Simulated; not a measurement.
Input file:

```yaml
crystal:
  periodic: [false, false, false]
  atoms:
    - {symbol: Ge, position_ang: [0.030382, -0.010077, 0.314923]}
    - {symbol: O, position_ang: [-0.134492, 0.115303, -1.452794]}
    - {symbol: H, position_ang: [1.201814, -0.782594, 0.795759]}
    - {symbol: H, position_ang: [0.025237, 1.365962, 0.811425]}
    - {symbol: H, position_ang: [-1.337507, -0.856997, 0.711091]}
    - {symbol: H, position_ang: [0.055709, -0.830376, -1.953384]}
basis:
  gaussian: {orbitals: cc-pVDZ, fitting: {mean_field: def2-universal-jkfit}}
magnetization: {spin_polarized: false}
hamiltonian: {xc: hf}
output: {orbitals: {seedname: orbitals}}
```

```sh
$ dft run in.yaml --threads 1 --pin off --events-out ev --progress --plain --max-ram 2393MiB
```

The program prints:

```
415 factors; integrals over basis functions are off by at most 4.3e-1 eV
mean field evaluation 1: about -58570.5061 eV, gradient 3.2e1 eV
mean field evaluation 2: about -58571.8010 eV, gradient 2.3e1 eV
mean field evaluation 4: about -58572.7506 eV, gradient 3.6e-1 eV
mean field -58572.75167046 eV, -2152.5089218525 hartree, gradient 6.3e-5 eV, S^2 0.000000; 0 other end points of the search recorded, 0 dependent functions left out
reference -58572.75167046 eV, -2152.5089218525 hartree; 22, 22 occupied and 39, 39 virtual orbitals, 415 factors
Total energy: -58572.75167046 eV, -2152.5089218525 hartree
```

Ran on 1 thread of Intel Xeon, shared host: 0.61 s wall, 0.09 GiB peak host memory.
